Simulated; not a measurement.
C$_{2}$H$_{5}$F$_{2}$NO (`CNC(O)(F)F`). Total charge 0; spin multiplicity 1. All single points use the PBE0-D4/def2-TZVP geometry. It is one conformer, not always the lowest.

```xyz
11

C     0.404    0.992   -0.990
N     0.007   -0.317   -0.496
C    -0.248   -0.414    0.884
O    -0.624   -1.668    1.245
F     0.820   -0.110    1.665
F    -1.198    0.499    1.213
H    -0.403    1.703   -0.818
H     1.316    1.376   -0.519
H     0.566    0.920   -2.065
H     0.673   -1.036   -0.748
H    -1.311   -1.945    0.629
```

Q: What is the dipole moment at PBE/def2-TZVPP? (Best estimate.)

A: Computed: 2.77 D, with components (0.18, -0.56, -2.71) D in this frame, pointing from negative to positive charge.

Q: And with r2SCAN, B3LYP, ωB97M-V? (Estimate.)

A: the program gave: r2SCAN 2.85 D, B3LYP 2.89 D, ωB97M-V 2.88 D.

Q: Give the Mulliken charges with PBE, ωB97M-V, r2SCAN in def2-TZVPP. (An estimate is asked.)

A: Computed: 
| atom | PBE | ωB97M-V | r2SCAN |
| --- | --- | --- | --- |
| C1 | -0.21 | -0.26 | -0.08 |
| N2 | -0.25 | -0.26 | -0.30 |
| C3 | 0.36 | 0.48 | 0.51 |
| O4 | -0.24 | -0.27 | -0.30 |
| F5 | -0.16 | -0.19 | -0.20 |
| F6 | -0.16 | -0.19 | -0.20 |
| H7 | 0.11 | 0.13 | 0.08 |
| H8 | 0.10 | 0.13 | 0.07 |
| H9 | 0.10 | 0.12 | 0.05 |
| H10 | 0.15 | 0.12 | 0.14 |
| H11 | 0.20 | 0.20 | 0.22 |

B3LYP here is the variant with VWN-RPA as its local correlation; programs differ in this.

Wall times of runs on this molecule (11 atoms): PBE0-D4/def2-TZVPP single point, 3.2 s; B97M-V/def2-TZVPP single point, 9 s; wB97M-V/def2-TZVPP single point, 13 s; PBE0-D4/def2-TZVP relaxation, 37 s; PBE0-D4/def2-TZVP vibrational analysis, 2.6 min. They ran on 4 threads of Arm Neoverse V1 (where recorded). Some hosts were shared with other jobs. The program was a development build.
